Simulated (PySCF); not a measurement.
**UCCSD(T)/STO-6G run of CH4Si (SMILES [CH][SiH3])**

What is the vertical ionisation energy of CH4Si at UCCSD(T)/STO-6G? The job is set up through a Python script.

The results are computed with PySCF 2.14.0.

7 further runs of the same task are left out: 7 set aside as unsound or not needed.

### 1 The structure to begin with

CH4Si has 6 atoms, charge 0, and is taken as a triplet. As SMILES, `[CH][SiH3]`. Geometry: relaxed at GFN2-xTB.

Bond lengths: C1–Si2 1.808 Å, C1–H3 1.070 Å, Si2–H4 1.473 Å, Si2–H5 1.473 Å, Si2–H6 1.464 Å. Angles: C1–Si2–H4 110.4°, C1–Si2–H5 110.4°, C1–Si2–H6 109.0°, Si2–C1–H3 147.9°, H4–Si2–H5 108.7°, H4–Si2–H6 109.2°, H5–Si2–H6 109.2°.

### 2 The energy at UCCSD(T)/STO-6G

run.py reads:

```python
from pyscf import gto, scf, cc

system = gto.M(
    atom='''
C        0.667310      -0.852170       0.734600
Si      -0.258900       0.404300      -0.178590
H        1.137890      -1.813490       0.730980
H       -1.544120      -0.143200      -0.644620
H        0.511450       0.860970      -1.347520
H       -0.513620       1.543590       0.705170
''',
    verbose=3,
    basis='sto-6g',
    spin=2,
    max_memory=1860,
)

hf = scf.UHF(system)
hf.conv_tol = 1e-10
hf.kernel()
if not hf.converged:
    hf = hf.newton().run(hf.mo_coeff, hf.mo_occ)

mycc = cc.CCSD(hf, frozen=6)
mycc.kernel()
e_t = mycc.ccsd_t()
e_final = mycc.e_tot + e_t
print('E(%s) = %.9f' % ('CCSD(T)', e_final))
```

On the command line:

```console
$ OMP_NUM_THREADS=1 python run.py
```

Standard output:

```text
WARN: HOMO -0.0309099591621316 >= LUMO -0.0587408919412213

converged SCF energy = -327.901593434952  <S^2> = 2.0317903  2S+1 = 3.0211192
E(UCCSD) = -327.9919302668275  E_corr = -0.09033683187513072
UCCSD(T) correction = -0.000679737650131076
E(CCSD(T)) = -327.992610004
```

Wall time 1 s (1 thread of Arm Neoverse V1, shared host); peak memory 0.1 GiB.

### 3 The doublet cation

start.xyz reads:

```xyz
6

C      0.667310    -0.852170     0.734600
Si    -0.258900     0.404300    -0.178590
H      1.137890    -1.813490     0.730980
H     -1.544120    -0.143200    -0.644620
H      0.511450     0.860970    -1.347520
H     -0.513620     1.543590     0.705170
```

job.py reads:

```python
from pyscf import gto, cc

system = gto.M(
    atom='start.xyz',
    spin=1,
    charge=1,
    basis='sto-6g',
    max_memory=1860,
    verbose=3,
)

hf = system.UHF()
hf.conv_tol = 1e-10
hf.kernel()
if not hf.converged:
    hf = hf.newton().run(hf.mo_coeff, hf.mo_occ)

mycc = cc.CCSD(hf, frozen=6)
mycc.kernel()
e_t = mycc.ccsd_t()
etot = mycc.e_tot + e_t
print(f'total energy: {etot:.8f} hartree')
```

On the command line:

```console
$ OMP_NUM_THREADS=1 python job.py
```

Standard output:

```text
converged SCF energy = -327.626830920572  <S^2> = 0.75614839  2S+1 = 2.006139
E(UCCSD) = -327.7291358136057  E_corr = -0.1023048930339382
UCCSD(T) correction = -0.0015907690939393
total energy: -327.73072658 hartree
```

Wall time 1.2 s (1 thread of Arm Neoverse V1, shared host); peak memory 0.12 GiB.

### 4 Results

At UCCSD(T)/STO-6G, 6 core orbitals frozen:

| quantity | value |
| --- | --- |
| triplet CH4Si: total energy | -327.99261 Eh |
| triplet CH4Si: dipole moment (Hartree–Fock density) | 0.19 D |
| triplet CH4Si: HOMO energy (Hartree–Fock orbitals) (highest over α and β) | -8.98 eV |
| triplet CH4Si: LUMO energy (Hartree–Fock orbitals) (lowest over α and β) | 9.13 eV |
| triplet CH4Si: correlation energy (6 core orbitals frozen) | -91.0 mEh |
| triplet CH4Si: (T) correction | -0.68 mEh |
| triplet CH4Si: ⟨S²⟩ of the reference determinant | 2.032 |
| triplet CH4Si: T1 diagnostic | 0.007 |
| doublet cation: total energy | -327.73073 Eh |
| doublet cation: HOMO energy (Hartree–Fock orbitals) (highest over α and β) | -17.70 eV |
| doublet cation: LUMO energy (Hartree–Fock orbitals) (lowest over α and β) | -5.79 eV |
| doublet cation: correlation energy (6 core orbitals frozen) | -103.9 mEh |
| doublet cation: (T) correction | -1.59 mEh |
| doublet cation: ⟨S²⟩ of the reference determinant | 0.756 |
| doublet cation: T1 diagnostic | 0.022 |
| vertical ionisation energy (to the doublet cation) | 7.126 eV |

**Reading.** The vertical ionisation energy comes to 7.13 eV (688 kJ/mol). In a minimal basis such a difference can be off by several eV, whatever the method. The triples (triplet CH4Si) make up 0.7 % of the correlation energy. Mulliken charges (doublet cation) of the mean-field density run from -0.07 on H6 to +0.76 on Si2; they depend strongly on the basis. The triples (doublet cation) make up 1.5 % of the correlation energy.
